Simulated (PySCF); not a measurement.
**CH₅NSi: NMR shifts at several levels of theory**

Aim: compute the NMR shifts of CH₅NSi (`C=N[SiH3]`) at several levels, and see how far they spread and what each costs.

The runs use PySCF 2.14.0, with density-fitted response routines of our own; the level of theory stands in each step. All values are computed, except where a source is named. Atoms are numbered from 0 throughout.

## (1) The starting structure

8 atoms, charge 0, multiplicity 1; geometry from: GFN2-xTB. The atoms were then displaced at random by about 0.01 Å, so the start is not that level's minimum.

Bonds of the start (Å): C0–N1 1.26, N1–Si2 1.74, C0–H3 1.12, C0–H4 1.06, Si2–H5 1.46, Si2–H6 1.45, Si2–H7 1.47.

## (2) Geometry optimisation at PBE0-D3(BJ)/def2-SVP

What the job is given:

```
{"job": {"xc": "PBE0", "basis": "def2-SVP", "d3": "d3bj", "grid": 1, "shake": 0.01, "kind": "geom"}, "charge": 0, "multiplicity": 1}
C      1.558470    -0.142590     0.020700
N      0.400460    -0.335650     0.487310
Si    -1.221390     0.069660     0.009530
H      1.772850     0.443690    -0.907290
H      2.412590    -0.508540     0.521950
H     -1.698910     0.837340     1.160310
H     -1.823230    -1.238850    -0.122820
H     -1.345710     0.855810    -1.222160
```

The run is started by

```
$ OMP_NUM_THREADS=1 python probes_run.py task.json out
```

The driver reads the jobs from task.json and runs them one after another.

Standard output:

```text
step   0  E = -384.92684526  max force = 0.038115
step   1  E = -384.93237173  max force = 0.012065
step   2  E = -384.93242998  max force = 0.006696
step   3  E = -384.93286967  max force = 0.004344
step   4  E = -384.93292886  max force = 0.001469
step   5  E = -384.93297416  max force = 0.001462
step   6  E = -384.93298008  max force = 0.000553
step   7  E = -384.93298164  max force = 0.000052
optimisation converged
```

It took 10 s on 1 thread of Arm Neoverse V1, shared host; peak memory 0.31 GiB.

Relaxation path:

```csv
step,energy from step 0 (eV),largest force component (eV/Å)
0,0.0000,1.9600
1,-0.1504,0.6204
2,-0.1520,0.3443
3,-0.1639,0.2234
4,-0.1655,0.0755
5,-0.1668,0.0752
6,-0.1669,0.0284
7,-0.1670,0.0027
```

Distances of close pairs at the start and the end, largest changes first:

```csv
bond,before (Å),after (Å),change (Å)
C0–H4,1.056,1.107,+0.051
Si2–H6,1.446,1.491,+0.044
Si2–H7,1.466,1.503,+0.037
Si2–H5,1.463,1.491,+0.027
N1–Si2,1.739,1.756,+0.017
C0–H3,1.118,1.113,-0.006
C0–N1,1.263,1.261,-0.002
```

The final coordinates are the input of the step that follows.

```csv
at the end point,value
point group (found at 0.08 Å tolerance),Cs
"rotational constants (GHz, main isotopes)","41.600, 5.755, 5.376"
dipole moment (D),1.42
```

## (3) Nuclear shieldings: HF/pcSseg-2

What the job is given:

```
{"job": {"kind": "nmr", "xc": "HF", "basis": "pcSseg-2", "pop": false}, "charge": 0, "multiplicity": 1}
C      1.531166    -0.063050     0.005319
N      0.472305    -0.406723     0.598448
Si    -1.153020    -0.009318     0.065794
H      1.565626     0.533945    -0.933169
H      2.519777    -0.352662     0.409615
H     -1.813718     0.773409     1.149028
H     -1.895416    -1.285127    -0.142021
H     -1.164719     0.789399    -1.207412
```

Level: GIAO HF/pcSseg-2 NMR shielding, non-relativistic, gas phase.

Standard output:

```text
final grid: 60992 points
cycle   1  E = -384.1366560579  dE =  4.820e-02  |g| = 4.123e-01  |ddm| = 1.925e+00
cycle   2  E = -384.1806831955  dE = -4.403e-02  |g| = 2.352e-01  |ddm| = 3.697e-01
cycle   3  E = -384.1923922824  dE = -1.171e-02  |g| = 6.115e-02  |ddm| = 1.702e-01
cycle   4  E = -384.1938102980  dE = -1.418e-03  |g| = 1.670e-02  |ddm| = 6.675e-02
cycle   5  E = -384.1939312430  dE = -1.209e-04  |g| = 5.253e-03  |ddm| = 2.099e-02
cycle   6  E = -384.1939541534  dE = -2.291e-05  |g| = 2.495e-03  |ddm| = 9.569e-03
cycle   7  E = -384.1939586886  dE = -4.535e-06  |g| = 9.014e-04  |ddm| = 4.495e-03
cycle   8  E = -384.1939592182  dE = -5.296e-07  |g| = 1.826e-04  |ddm| = 1.646e-03
cycle   9  E = -384.1939592455  dE = -2.733e-08  |g| = 3.637e-05  |ddm| = 4.080e-04
cycle  10  E = -384.1939592466  dE = -1.164e-09  |g| = 9.473e-06  |ddm| = 9.350e-05
cycle  11  E = -384.1939592467  dE = -6.690e-11  |g| = 2.003e-06  |ddm| = 2.302e-05
converged SCF energy = -384.1939592467

GIAO shielding tensors (ppm)
atom      isotropic    diamagn.    paramagn.     s11        s22        s33       span
  0 C       16.505     248.100    -231.595   -105.689     21.169    134.034    239.723
  1 N     -151.827     326.200    -478.027   -562.211   -195.716    302.446    864.657
  2 Si     427.118     874.392    -447.274    379.007    422.904    479.442    100.434
  3 H       23.480      31.016      -7.536     20.980     22.857     26.603      5.624
  4 H       23.385      28.442      -5.057     22.385     22.815     24.956      2.572
  5 H       27.067      29.015      -1.948     24.978     25.455     30.767      5.789
  6 H       27.057      29.005      -1.948     24.958     25.460     30.752      5.794
  7 H       27.320      29.812      -2.493     25.077     25.836     31.046      5.969
```

Run time: 4.5 s. Hardware: 1 thread of Arm Neoverse V1, shared host; peak memory 0.85 GiB.

Shifts follow as δ = σ(reference) − σ, with reference shieldings (ppm) from runs at the same level and on the same kind of geometry: ¹H TMS 31.68, ¹³C TMS 191.5, ²⁹Si TMS 383.0, ¹⁵N NH3 260.7. The references are single molecules in the gas phase, so shifts against H2O, NH3, PH3, H3PO4 or CFCl3 are not on the usual liquid scales and can be off by tens of ppm. Atoms listed in one row are averaged.

```csv
atoms,environment,σ (ppm),δ (ppm)
C0,C=N carbon,16.5,175.0
H4,hydrogen on a C=N carbon,23.39,8.30
H3,hydrogen on a C=N carbon,23.48,8.20
"H5, H6, H7",hydrogen on a silicon bonded to N,27.15,4.53
N1,imine nitrogen,-151.8,412.6
Si2,"silicon bonded to N, 3 H",427.1,-44.2
```

## (4) Nuclear shieldings: LDA/pcSseg-2

Same as in step 3 but for these lines:

```diff
@@ -1,2 +1,2 @@
-{"job": {"kind": "nmr", "xc": "HF", "basis": "pcSseg-2", "pop": false}, "charge": 0, "multiplicity": 1}
+{"job": {"kind": "nmr", "xc": "LDA", "basis": "pcSseg-2", "pop": false}, "charge": 0, "multiplicity": 1}
 C      1.531166    -0.063050     0.005319
```

With the program's defaults for keys left out, this is: GIAO LDA/pcSseg-2 NMR shielding, non-relativistic, gas phase.

Standard output:

```text
coarse grid: 6872 points
cycle   1  E = -383.3418797684  dE =  3.757e-02  |g| = 4.397e-01  |ddm| = 2.026e+00
cycle   2  E = -383.1044928213  dE =  2.374e-01  |g| = 1.067e+00  |ddm| = 1.671e+00
cycle   3  E = -383.3796907190  dE = -2.752e-01  |g| = 1.739e-01  |ddm| = 1.356e+00
cycle   4  E = -383.3856484583  dE = -5.958e-03  |g| = 5.993e-02  |ddm| = 1.139e-01
cycle   5  E = -383.3866140343  dE = -9.656e-04  |g| = 1.150e-02  |ddm| = 6.067e-02
cycle   6  E = -383.3866563734  dE = -4.234e-05  |g| = 1.927e-03  |ddm| = 1.367e-02
cycle   7  E = -383.3866575209  dE = -1.148e-06  |g| = 3.339e-04  |ddm| = 2.526e-03
final grid: 60992 points
cycle   8  E = -383.3886512327  dE = -2.319e-05  |g| = 2.659e-03  |ddm| = 1.722e-02
cycle   9  E = -383.3886448494  dE =  6.383e-06  |g| = 5.868e-03  |ddm| = 6.335e-03
cycle  10  E = -383.3886522983  dE = -7.449e-06  |g| = 1.324e-03  |ddm| = 4.765e-03
cycle  11  E = -383.3886526522  dE = -3.539e-07  |g| = 3.513e-04  |ddm| = 7.763e-04
cycle  12  E = -383.3886526852  dE = -3.295e-08  |g| = 5.605e-05  |ddm| = 3.225e-04
cycle  13  E = -383.3886526859  dE = -7.768e-10  |g| = 8.264e-06  |ddm| = 6.176e-05
converged SCF energy = -383.3886526859

GIAO shielding tensors (ppm)
atom      isotropic    diamagn.    paramagn.     s11        s22        s33       span
  0 C      -10.149     250.653    -260.801   -100.643    -39.730    109.927    210.570
  1 N     -176.830     323.589    -500.419   -610.790   -201.766    282.066    892.856
  2 Si     348.600     879.508    -530.908    271.871    340.430    433.500    161.628
  3 H       21.591      29.727      -8.136     20.180     21.777     22.816      2.636
  4 H       21.831      28.311      -6.480     21.235     21.561     22.697      1.462
  5 H       25.371      28.067      -2.697     23.481     24.196     28.437      4.956
  6 H       25.361      28.062      -2.701     23.456     24.206     28.423      4.967
  7 H       25.786      28.559      -2.773     23.751     24.142     29.464      5.713
```

It took 11 s on 1 thread of Arm Neoverse V1, shared host; peak memory 0.66 GiB.

In short: δ C0 190.4, N1 443.5, Si2 -45.5, H3 9.18, H4 8.94 ppm.

## (5) NMR shieldings: PBE/pcSseg-2

Same as in step 4 but for these lines:

```diff
@@ -1,2 +1,2 @@
-{"job": {"kind": "nmr", "xc": "LDA", "basis": "pcSseg-2", "pop": false}, "charge": 0, "multiplicity": 1}
+{"job": {"kind": "nmr", "xc": "PBE", "basis": "pcSseg-2", "pop": false}, "charge": 0, "multiplicity": 1}
 C      1.531166    -0.063050     0.005319
```

Method: GIAO PBE/pcSseg-2 NMR shielding, non-relativistic, gas phase.

Standard output:

```text
coarse grid: 6872 points
cycle   1  E = -385.0597500079  dE =  4.210e-02  |g| = 4.393e-01  |ddm| = 1.974e+00
cycle   2  E = -384.8288482762  dE =  2.309e-01  |g| = 1.054e+00  |ddm| = 1.672e+00
cycle   3  E = -385.0978773827  dE = -2.690e-01  |g| = 1.670e-01  |ddm| = 1.358e+00
cycle   4  E = -385.1036295139  dE = -5.752e-03  |g| = 5.667e-02  |ddm| = 1.157e-01
cycle   5  E = -385.1045004310  dE = -8.709e-04  |g| = 1.046e-02  |ddm| = 5.879e-02
cycle   6  E = -385.1045350291  dE = -3.460e-05  |g| = 1.102e-03  |ddm| = 1.148e-02
cycle   7  E = -385.1045354123  dE = -3.832e-07  |g| = 2.246e-04  |ddm| = 1.372e-03
final grid: 60992 points
cycle   8  E = -385.1140191801  dE = -4.098e-05  |g| = 7.700e-03  |ddm| = 2.335e-02
cycle   9  E = -385.1139807292  dE =  3.845e-05  |g| = 1.483e-02  |ddm| = 1.934e-02
cycle  10  E = -385.1140298491  dE = -4.912e-05  |g| = 3.697e-03  |ddm| = 1.406e-02
cycle  11  E = -385.1140329284  dE = -3.079e-06  |g| = 5.644e-04  |ddm| = 2.066e-03
cycle  12  E = -385.1140330101  dE = -8.171e-08  |g| = 9.085e-05  |ddm| = 5.364e-04
cycle  13  E = -385.1140330122  dE = -2.074e-09  |g| = 1.969e-05  |ddm| = 1.107e-04
cycle  14  E = -385.1140330123  dE = -1.243e-10  |g| = 2.620e-06  |ddm| = 2.265e-05
converged SCF energy = -385.1140330123

GIAO shielding tensors (ppm)
atom      isotropic    diamagn.    paramagn.     s11        s22        s33       span
  0 C       -1.433     250.360    -251.793    -94.682    -19.741    110.123    204.805
  1 N     -156.498     323.574    -480.072   -558.224   -188.517    277.246    835.471
  2 Si     369.968     878.855    -508.887    302.178    363.690    444.035    141.857
  3 H       22.163      30.189      -8.026     20.550     22.228     23.713      3.163
  4 H       22.380      28.485      -6.105     21.748     22.308     23.085      1.337
  5 H       26.031      28.705      -2.674     24.130     24.814     29.148      5.018
  6 H       26.022      28.697      -2.675     24.107     24.823     29.135      5.028
  7 H       26.368      29.280      -2.912     24.405     24.685     30.013      5.608
```

Run time: 13 s. Hardware: 1 thread of Arm Neoverse V1, shared host; peak memory 0.69 GiB.

Key values: δ C0 180.8, N1 417.5, Si2 -46.5, H3 9.01, H4 8.80 ppm.

## (6) NMR shieldings: BLYP/pcSseg-2

Same as in step 5 but for these lines:

```diff
@@ -1,2 +1,2 @@
-{"job": {"kind": "nmr", "xc": "PBE", "basis": "pcSseg-2", "pop": false}, "charge": 0, "multiplicity": 1}
+{"job": {"kind": "nmr", "xc": "BLYP", "basis": "pcSseg-2", "pop": false}, "charge": 0, "multiplicity": 1}
 C      1.531166    -0.063050     0.005319
```

With the program's defaults for keys left out, this is: GIAO BLYP/pcSseg-2 NMR shielding, non-relativistic, gas phase.

Standard output:

```text
coarse grid: 6872 points
cycle   1  E = -385.2913101266  dE =  4.149e-02  |g| = 4.811e-01  |ddm| = 1.970e+00
cycle   2  E = -385.0104061794  dE =  2.809e-01  |g| = 1.157e+00  |ddm| = 1.943e+00
cycle   3  E = -385.3359211945  dE = -3.255e-01  |g| = 1.822e-01  |ddm| = 1.627e+00
cycle   4  E = -385.3427395029  dE = -6.818e-03  |g| = 6.448e-02  |ddm| = 1.281e-01
cycle   5  E = -385.3438444862  dE = -1.105e-03  |g| = 1.371e-02  |ddm| = 6.866e-02
cycle   6  E = -385.3439012245  dE = -5.674e-05  |g| = 1.426e-03  |ddm| = 1.372e-02
cycle   7  E = -385.3439017499  dE = -5.254e-07  |g| = 3.765e-04  |ddm| = 1.773e-03
final grid: 60992 points
cycle   8  E = -385.3554439425  dE = -2.922e-05  |g| = 4.962e-03  |ddm| = 1.970e-02
cycle   9  E = -385.3554278444  dE =  1.610e-05  |g| = 9.581e-03  |ddm| = 1.276e-02
cycle  10  E = -385.3554481661  dE = -2.032e-05  |g| = 2.547e-03  |ddm| = 9.298e-03
cycle  11  E = -385.3554495634  dE = -1.397e-06  |g| = 4.554e-04  |ddm| = 1.409e-03
cycle  12  E = -385.3554496169  dE = -5.349e-08  |g| = 1.007e-04  |ddm| = 4.424e-04
cycle  13  E = -385.3554496194  dE = -2.532e-09  |g| = 1.580e-05  |ddm| = 1.137e-04
cycle  14  E = -385.3554496195  dE = -7.469e-11  |g| = 2.962e-06  |ddm| = 1.858e-05
converged SCF energy = -385.3554496195

GIAO shielding tensors (ppm)
atom      isotropic    diamagn.    paramagn.     s11        s22        s33       span
  0 C       -2.983     248.854    -251.837    -97.936    -16.811    105.799    203.735
  1 N     -162.621     323.109    -485.730   -562.760   -196.808    271.705    834.465
  2 Si     361.308     878.103    -516.796    294.700    356.147    433.076    138.377
  3 H       22.435      30.277      -7.842     20.851     22.494     23.960      3.110
  4 H       22.692      28.799      -6.107     21.927     22.753     23.397      1.470
  5 H       26.344      28.837      -2.492     24.466     25.117     29.450      4.984
  6 H       26.335      28.830      -2.494     24.443     25.126     29.437      4.994
  7 H       26.671      29.353      -2.683     24.747     25.019     30.246      5.499
```

Wall time 13 s (1 thread of Arm Neoverse V1, shared host); peak memory 0.69 GiB.

This run: δ C0 178.0, N1 420.2, Si2 -51.7, H3 8.94, H4 8.68 ppm.

## (7) Shielding tensors: BP86/pcSseg-2

Same as in step 6 but for these lines:

```diff
@@ -1,2 +1,2 @@
-{"job": {"kind": "nmr", "xc": "BLYP", "basis": "pcSseg-2", "pop": false}, "charge": 0, "multiplicity": 1}
+{"job": {"kind": "nmr", "xc": "BP86", "basis": "pcSseg-2", "pop": false}, "charge": 0, "multiplicity": 1}
 C      1.531166    -0.063050     0.005319
```

Method: GIAO BP86/pcSseg-2 NMR shielding, non-relativistic, gas phase.

Standard output:

```text
coarse grid: 6872 points
cycle   1  E = -385.3652064264  dE =  4.204e-02  |g| = 4.420e-01  |ddm| = 1.965e+00
cycle   2  E = -385.1346083028  dE =  2.306e-01  |g| = 1.057e+00  |ddm| = 1.542e+00
cycle   3  E = -385.4038764354  dE = -2.693e-01  |g| = 1.635e-01  |ddm| = 1.247e+00
cycle   4  E = -385.4094179608  dE = -5.542e-03  |g| = 5.541e-02  |ddm| = 1.142e-01
cycle   5  E = -385.4102536912  dE = -8.357e-04  |g| = 1.015e-02  |ddm| = 5.646e-02
cycle   6  E = -385.4102858306  dE = -3.214e-05  |g| = 1.095e-03  |ddm| = 1.129e-02
cycle   7  E = -385.4102861902  dE = -3.596e-07  |g| = 2.527e-04  |ddm| = 1.346e-03
final grid: 60992 points
cycle   8  E = -385.4201008216  dE = -3.594e-05  |g| = 3.868e-03  |ddm| = 2.120e-02
cycle   9  E = -385.4200909121  dE =  9.910e-06  |g| = 7.488e-03  |ddm| = 8.885e-03
cycle  10  E = -385.4201030827  dE = -1.217e-05  |g| = 1.898e-03  |ddm| = 6.619e-03
cycle  11  E = -385.4201038062  dE = -7.235e-07  |g| = 6.159e-04  |ddm| = 1.253e-03
cycle  12  E = -385.4201039125  dE = -1.063e-07  |g| = 3.404e-05  |ddm| = 4.390e-04
cycle  13  E = -385.4201039127  dE = -1.867e-10  |g| = 8.630e-06  |ddm| = 3.952e-05
converged SCF energy = -385.4201039127

GIAO shielding tensors (ppm)
atom      isotropic    diamagn.    paramagn.     s11        s22        s33       span
  0 C       -0.848     250.298    -251.147    -94.053    -18.480    109.988    204.041
  1 N     -153.572     322.985    -476.557   -550.280   -187.303    276.867    827.146
  2 Si     368.966     878.801    -509.835    302.769    363.007    441.123    138.354
  3 H       22.247      30.270      -8.023     20.627     22.251     23.862      3.236
  4 H       22.477      28.490      -6.013     21.845     22.431     23.154      1.308
  5 H       26.102      28.694      -2.592     24.199     24.868     29.239      5.040
  6 H       26.094      28.687      -2.593     24.177     24.878     29.227      5.050
  7 H       26.433      29.294      -2.861     24.496     24.716     30.087      5.591
```

It took 13 s on 1 thread of Arm Neoverse V1, shared host; peak memory 0.69 GiB.

Key values: δ C0 180.0, N1 412.8, Si2 -46.9, H3 8.99, H4 8.76 ppm.

## (8) NMR shieldings: OPBE/pcSseg-2

Same as in step 7 but for these lines:

```diff
@@ -1,2 +1,2 @@
-{"job": {"kind": "nmr", "xc": "BP86", "basis": "pcSseg-2", "pop": false}, "charge": 0, "multiplicity": 1}
+{"job": {"kind": "nmr", "xc": "OPBE", "basis": "pcSseg-2", "pop": false}, "charge": 0, "multiplicity": 1}
 C      1.531166    -0.063050     0.005319
```

Level: GIAO OPBE/pcSseg-2 NMR shielding, non-relativistic, gas phase.

Standard output:

```text
coarse grid: 6872 points
cycle   1  E = -385.2545851438  dE =  3.158e-02  |g| = 4.026e-01  |ddm| = 2.002e+00
cycle   2  E = -385.0622671235  dE =  1.923e-01  |g| = 9.604e-01  |ddm| = 1.572e+00
cycle   3  E = -385.2893833354  dE = -2.271e-01  |g| = 1.398e-01  |ddm| = 1.237e+00
cycle   4  E = -385.2935400858  dE = -4.157e-03  |g| = 5.206e-02  |ddm| = 1.100e-01
cycle   5  E = -385.2942789625  dE = -7.389e-04  |g| = 7.012e-03  |ddm| = 5.075e-02
cycle   6  E = -385.2942971851  dE = -1.822e-05  |g| = 1.164e-03  |ddm| = 9.610e-03
cycle   7  E = -385.2942976159  dE = -4.308e-07  |g| = 2.362e-04  |ddm| = 1.428e-03
final grid: 60992 points
cycle   8  E = -385.2963432283  dE = -1.515e-04  |g| = 8.544e-03  |ddm| = 4.458e-02
cycle   9  E = -385.2963320825  dE =  1.115e-05  |g| = 9.153e-03  |ddm| = 1.376e-02
cycle  10  E = -385.2963524763  dE = -2.039e-05  |g| = 2.522e-03  |ddm| = 1.125e-02
cycle  11  E = -385.2963537000  dE = -1.224e-06  |g| = 1.009e-03  |ddm| = 2.879e-03
cycle  12  E = -385.2963539338  dE = -2.338e-07  |g| = 1.579e-04  |ddm| = 6.331e-04
cycle  13  E = -385.2963539391  dE = -5.334e-09  |g| = 3.045e-05  |ddm| = 1.117e-04
cycle  14  E = -385.2963539394  dE = -2.744e-10  |g| = 4.087e-06  |ddm| = 3.589e-05
converged SCF energy = -385.2963539394

GIAO shielding tensors (ppm)
atom      isotropic    diamagn.    paramagn.     s11        s22        s33       span
  0 C        8.204     252.222    -244.018    -83.791     -8.384    116.788    200.579
  1 N     -130.855     325.171    -456.026   -508.376   -165.781    281.593    789.969
  2 Si     396.694     879.590    -482.896    335.206    390.627    464.247    129.041
  3 H       22.210      30.390      -8.181     20.431     22.186     24.013      3.582
  4 H       22.343      28.165      -5.822     21.845     22.206     22.976      1.130
  5 H       26.139      29.046      -2.907     24.211     24.907     29.300      5.090
  6 H       26.132      29.033      -2.902     24.188     24.918     29.289      5.101
  7 H       26.429      29.810      -3.381     24.529     24.644     30.114      5.586
```

Run time: 13 s. Hardware: 1 thread of Arm Neoverse V1, shared host; peak memory 0.69 GiB.

This run: δ C0 176.2, N1 393.7, Si2 -41.1, H3 8.99, H4 8.86 ppm.

## (9) Nuclear shieldings: KT2/pcSseg-2

Same as in step 8 but for these lines:

```diff
@@ -1,2 +1,2 @@
-{"job": {"kind": "nmr", "xc": "OPBE", "basis": "pcSseg-2", "pop": false}, "charge": 0, "multiplicity": 1}
+{"job": {"kind": "nmr", "xc": "KT2", "basis": "pcSseg-2", "pop": false}, "charge": 0, "multiplicity": 1}
 C      1.531166    -0.063050     0.005319
```

Level: GIAO KT2/pcSseg-2 NMR shielding, non-relativistic, gas phase.

Standard output:

```text
coarse grid: 6872 points
cycle   1  E = -389.4293373145  dE =  5.499e-02  |g| = 4.272e-01  |ddm| = 1.906e+00
cycle   2  E = -389.2008710901  dE =  2.285e-01  |g| = 1.031e+00  |ddm| = 1.549e+00
cycle   3  E = -389.4705848875  dE = -2.697e-01  |g| = 1.208e-01  |ddm| = 1.238e+00
cycle   4  E = -389.4735724262  dE = -2.988e-03  |g| = 5.234e-02  |ddm| = 1.035e-01
cycle   5  E = -389.4743159123  dE = -7.435e-04  |g| = 8.581e-03  |ddm| = 5.208e-02
cycle   6  E = -389.4743388046  dE = -2.289e-05  |g| = 1.500e-03  |ddm| = 1.105e-02
cycle   7  E = -389.4743395153  dE = -7.107e-07  |g| = 3.244e-04  |ddm| = 1.933e-03
final grid: 60992 points
cycle   8  E = -389.4944704320  dE = -1.612e-04  |g| = 1.238e-02  |ddm| = 7.334e-02
cycle   9  E = -389.4944506659  dE =  1.977e-05  |g| = 1.287e-02  |ddm| = 1.812e-02
cycle  10  E = -389.4944853838  dE = -3.472e-05  |g| = 3.361e-03  |ddm| = 1.475e-02
cycle  11  E = -389.4944883401  dE = -2.956e-06  |g| = 5.518e-04  |ddm| = 3.564e-03
cycle  12  E = -389.4944883894  dE = -4.930e-08  |g| = 3.382e-04  |ddm| = 5.572e-04
cycle  13  E = -389.4944884155  dE = -2.614e-08  |g| = 5.298e-05  |ddm| = 2.117e-04
cycle  14  E = -389.4944884164  dE = -8.831e-10  |g| = 4.689e-06  |ddm| = 5.900e-05
converged SCF energy = -389.4944884164

GIAO shielding tensors (ppm)
atom      isotropic    diamagn.    paramagn.     s11        s22        s33       span
  0 C       12.827     250.733    -237.906    -75.718      1.480    112.720    188.438
  1 N     -125.629     321.570    -447.200   -492.491   -160.910    276.513    769.004
  2 Si     395.918     881.029    -485.111    332.244    387.648    467.863    135.618
  3 H       22.484      30.454      -7.970     20.810     22.155     24.488      3.678
  4 H       22.699      28.089      -5.390     21.787     22.845     23.465      1.679
  5 H       26.105      28.561      -2.456     24.152     24.806     29.357      5.204
  6 H       26.097      28.552      -2.455     24.134     24.813     29.345      5.211
  7 H       26.432      29.194      -2.762     24.445     24.751     30.101      5.656
```

It took 14 s on 1 thread of Arm Neoverse V1, shared host; peak memory 0.69 GiB.

This run: δ C0 169.5, N1 385.7, Si2 -44.9, H3 8.69, H4 8.48 ppm.

[end of part 1 of 2]
